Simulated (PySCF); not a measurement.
PySCF was given this input:
```python
from pyscf import gto, scf, mp

mol = gto.Mole()
mol.atom = '''
    F     1.091700   -0.611800   -0.382800
    C     0.001200    0.004600    0.058400
    F    -1.060500   -0.691700   -0.331000
    F    -0.056900    1.206900   -0.502900
    H     0.024500    0.092000    1.158400
'''
mol.basis = 'def2-tzvp'
mol.charge = 2
mol.spin = 2
mol.verbose = 4
mol.build()

mf = scf.UHF(mol)
mf.kernel()

pt = mp.MP2(mf)
pt.kernel()
print('E(MP2) = %.10f' % pt.e_tot)
```

What does this run give for the total energy, nuclear repulsion energy, SCF-reference <S^2>, MP2 correlation energy, SCF-reference Mulliken (on the basis functions themselves) charges in atom order, SCF-reference HOMO energy?


The total energy is -336.4925 Eh, the nuclear repulsion energy is 134.2493 Eh and the SCF-reference <S^2> is 2.071. The MP2 correlation energy comes out as -1.0290 Eh and the SCF-reference Mulliken (on the basis functions themselves) charges in atom order comes out as F1 0.30, C2 0.57, F3 0.30, F4 0.30, H5 0.52. The SCF-reference HOMO energy comes out as -32.21 eV.

These values belong to the state on which the SCF converged, which isn't shown to be the lowest.
